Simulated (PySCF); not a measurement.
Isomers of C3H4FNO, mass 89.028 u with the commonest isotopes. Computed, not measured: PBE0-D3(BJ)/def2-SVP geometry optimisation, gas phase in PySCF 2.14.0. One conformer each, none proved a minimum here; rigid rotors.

Task: Order these by out-of-plane moment Σ m c² = (Ia + Ib − Ic)/2, largest first.
A. `[N:1]#[C:2][CH2:3][O:4][CH2:5][F:6]` with C2–C3–O4–C5 -68°, C3–O4–C5–F6 -66°
B. `[NH2:1][C:2](=[O:3])/[CH:4]=[CH:5]\[F:6]` with H–N1–C2–O3 179° and 1°, N1–C2–C4–C5 3°
C. `[CH3:1][O:2][C@H:3]([F:4])[C:5]#[N:6]` with C1–O2–C3–F4 -71°

Result: A (22.05 u·Å²), C (6.87 u·Å²), B (0.03 u·Å²).

Task: Order these by rotational constant B, largest first.
A. `[CH3:1][O:2][C@H:3]([F:4])[C:5]#[N:6]` with C1–O2–C3–F4 -71°
B. `[CH2:1]=[C:2]([F:3])[NH:4][CH:5]=[O:6]` with C1–C2–N4–C5 1°, C2–N4–C5–O6 0°
C. `[NH2:1][C:2](=[O:3])/[CH:4]=[CH:5]\[F:6]` with H–N1–C2–O3 179° and 1°, N1–C2–C4–C5 3°
D. `[NH2:1][C:2](=[O:3])/[CH:4]=[CH:5]/[F:6]` with H–N1–C2–O3 0° and 180°, N1–C2–C4–C5 179°
E. `[N:1]#[C:2][CH2:3][O:4][CH2:5][F:6]` with C2–C3–O4–C5 -68°, C3–O4–C5–F6 -66°
F. `[O:1]=[CH:2][NH:3]/[CH:4]=[CH:5]\[F:6]` with O1–C2–N3–C4 0°, C2–N3–C4–C5 180°
G. `[CH2:1]=[C:2]([F:3])[C:4]([NH2:5])=[O:6]` with C1–C2–C4–N5 179°
H. `[O:1]=[CH:2][NH:3]/[CH:4]=[CH:5]/[F:6]` with O1–C2–N3–C4 0°, C2–N3–C4–C5 180°

Result: G (3605 MHz), B (2593 MHz), C (2537 MHz), A (2450 MHz), E (2104 MHz), D (1912 MHz), F (1747 MHz), H (1574 MHz).

Task: Order these by radius of gyration √(Σ m r²/M), smallest first.
A. `[N:1]#[C:2][CH2:3][O:4][CH2:5][F:6]` with C2–C3–O4–C5 -68°, C3–O4–C5–F6 -66°
B. `[NH2:1][C:2](=[O:3])/[CH:4]=[CH:5]\[F:6]` with H–N1–C2–O3 179° and 1°, N1–C2–C4–C5 3°
C. `[O:1]=[CH:2][NH:3]/[CH:4]=[CH:5]\[F:6]` with O1–C2–N3–C4 0°, C2–N3–C4–C5 180°
D. `[CH2:1]=[C:2]([F:3])[NH:4][CH:5]=[O:6]` with C1–C2–N4–C5 1°, C2–N4–C5–O6 0°
E. `[NH2:1][C:2](=[O:3])/[CH:4]=[CH:5]/[F:6]` with H–N1–C2–O3 0° and 180°, N1–C2–C4–C5 179°
F. `[O:1]=[CH:2][NH:3]/[CH:4]=[CH:5]/[F:6]` with O1–C2–N3–C4 0°, C2–N3–C4–C5 180°
G. `[CH2:1]=[C:2]([F:3])[C:4]([NH2:5])=[O:6]` with C1–C2–C4–N5 179°

Result: G (1.614 Å), D (1.697 Å), B (1.714 Å), A (1.777 Å), E (1.875 Å), C (1.907 Å), F (2.002 Å).

```tsv
SMILES	point group	Ia (u·Å²)	Ib (u·Å²)	Ic (u·Å²)	κ	μa (D)	μb (D)	μc (D)
NC(=O)/C=C\F	–	62.45	199.17	261.56	-0.80	3.08	0.90	0.06
C=C(F)NC=O	Cs	61.42	194.93	256.33	-0.80	0.73	2.71	0.05
N#CCOCF	C1	62.99	240.19	259.08	-0.95	1.45	1.35	0.31
NC(=O)/C=C/F	Cs	48.52	264.33	312.84	-0.93	1.02	3.09	0.01
O=CN/C=C\F	Cs	34.56	289.23	323.79	-0.97	1.76	1.29	0.00
C=C(F)C(N)=O	Cs	91.70	140.19	231.88	-0.14	0.56	2.36	0.03
O=CN/C=C/F	Cs	35.66	321.14	356.80	-0.98	0.38	4.01	0.01
CO[C@H](F)C#N	C1	66.62	206.25	259.13	-0.82	4.01	0.03	1.75
```

Cost: 8 timed runs behind this (PBE0-D3(BJ)/def2-SVP geometry optimisation; inputs of 10 atoms) needed 23 to 43 s of wall time each (median 24 s), on one thread of various AMD EPYC and Arm Neoverse processors (where recorded). Some hosts were shared with other jobs.
